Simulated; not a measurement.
The gradient vanishes at this geometry of CH4 (point group Td).

```xyz
5

C      0.0000     0.0000     0.0000
H      0.8892     0.0000     0.6288
H      0.0000     0.8892    -0.6288
H     -0.8892     0.0000     0.6288
H      0.0000    -0.8892    -0.6288
```
Charge 0, spin multiplicity 1.

Q: Minimum or saddle, according to r2SCAN/def2-TZVP, restricted?

A: Minimum. Modes (cm⁻¹): 1325, 1325, 1325, 1559, 1559, 3035, 3156, 3156, 3156.
